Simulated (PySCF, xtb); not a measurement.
Acid–base and redox partners of c1ccsc1. Gas-phase values, no solvent. One relaxed conformer stands for each flexible species; it need not be the lowest. Strings in code marks are SMILES.

Quantity: proton affinity at 298 K, in kcal/mol. Enthalpy corrections at 298 K come from GFN2-xTB frequencies (xtb).

Level 1: PBE-D3(BJ)/def2-TZVP // B3LYP-D3(BJ)/def2-TZVP (PySCF)
Level 2: B3LYP/6-31G* // B3LYP-D3(BJ)/def2-TZVP (PySCF)
Level 3: B3LYP/LANL2DZ // B3LYP-D3(BJ)/def2-TZVP (PySCF)
Level 4: PBE/6-31G* // B3LYP-D3(BJ)/def2-TZVP (PySCF)

| species | level 1 | level 2 | level 3 | level 4 |
|---|---|---|---|---|
| proton added at S4: `c1cc[sH+]c1` (not the most basic site) | 176.7 | 176.7 | 164.4 | 174.7 |
| proton added at C1: `C1=CS[CH+]C1` (not the most basic site) | 189.3 | 192.6 | 186.2 | 191.8 |
| proton added at C3: `C1=CSC[CH+]1` | 197.6 | 203.2 | 199.5 | 201.6 |
